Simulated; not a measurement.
Reaction (substitution at a C–C bond): `CC(F)CF` + CH₃SH → `CSCF` + `CCF`

Program: an electronic-structure code. Geometries: PBE0-D4/def2-TZVP. ΔE: electronic, gas phase. CCSD(T)/CBS is the MP2 limit (def2-TZVPP, def2-QZVPP) plus CCSD(T) − MP2 in def2-TZVPP, frozen cores. This one scheme is used for every species. Functionals use def2-TZVPP. B3LYP here is the variant with VWN-RPA as its local correlation; programs differ in this. HSE06 is defined as in plane-wave codes. Each species was taken in one conformer, which may not be the lowest.

```
             level  ΔE (kcal/mol)  difference from CCSD(T)/CBS
       LDA (SPW92)            2.7                         -0.4
            PBE-D4            1.0                         -2.1
         revPBE-D4            0.7                         -2.4
           BLYP-D4            0.9                         -2.2
         r2SCAN-D4            2.2                         -0.9
            B97M-V            2.9                         -0.2
           PBE0-D4            2.2                         -0.9
          B3LYP-D4            2.0                         -1.1
        r2SCANh-D4            2.5                         -0.6
        r2SCAN0-D4            2.9                         -0.2
          HSE06-D4            2.2                         -0.9
          BHLYP-D4            3.2                          0.1
           ωB97X-V            3.1                          0.0
            B2PLYP            2.5                         -0.6
          PBE-QIDH            3.0                         -0.1
               PBE            1.1                         -2.0
            revPBE            0.5                         -2.6
              BLYP            1.0                         -2.1
            r2SCAN            2.2                         -0.9
              PBE0            2.3                         -0.8
             B3LYP            2.1                         -1.0
           r2SCANh            2.5                         -0.6
             HSE06            2.2                         -0.9
             BHLYP            3.4                          0.3
         CAM-B3LYP            3.2                          0.1
           LC-ωPBE            3.1                          0.0
RPA@PBE/def2-TZVPP            4.1                          1.0
       HF/def2-SVP            6.8                          3.7
      MP2/def2-SVP            5.5                          2.4
     CCSD/def2-SVP            6.4                          3.3
  CCSD(T)/def2-SVP            6.1                          3.0
     HF/def2-TZVPP            4.6                          1.5
    MP2/def2-TZVPP            2.9                         -0.2
   CCSD/def2-TZVPP            4.2                          1.1
CCSD(T)/def2-TZVPP            3.7                          0.6
     HF/def2-QZVPP            4.5                          1.4
    MP2/def2-QZVPP            2.5                         -0.6
SCS-MP2/def2-QZVPP            2.8                         -0.3
     MP2/CBS(def2)            2.2                         -0.9
    CCSD/CBS(def2)            3.5                          0.4
       CCSD(T)/CBS            3.1                            0
```

Largest T1 diagnostic among the species: 0.011.

From BLYP to BHLYP (50 % exact exchange), in def2-TZVPP and without D4, ΔE moves by +2.4 kcal/mol. In def2-TZVPP, CCSD(T) changes the Hartree–Fock value by −0.9 kcal/mol (the triples alone add −0.5 kcal/mol) and MP2 changes it by −1.7 kcal/mol.

CCSD(T)/CBS has its own doubt, a few kJ/mol and more with outer-core shells, so smaller differences from it don't rank the levels.

Wall times of runs on species here (6 to 11 atoms): BLYP-D4/def2-TZVPP single point (4 runs), 0.3 to 2.6 s each; LC-wPBE/def2-TZVPP single point (2 runs), 0.4 to 3 s each; B3LYP-D4/def2-TZVPP single point (4 runs), 0.5 to 5.5 s each; r2SCAN-D4/def2-TZVPP single point (4 runs), 0.65 to 6.5 s each; PBE0-D4/def2-TZVP relaxation (4 runs), 2.7 to 25 s each; PBE0-D4/def2-TZVP vibrational analysis (4 runs), 7.5 s to 2.3 min each. They ran on 2 to 4 threads of Arm Neoverse V1 or Intel Xeon 6975P-C (where recorded). Some hosts were shared, and the program was a development build.
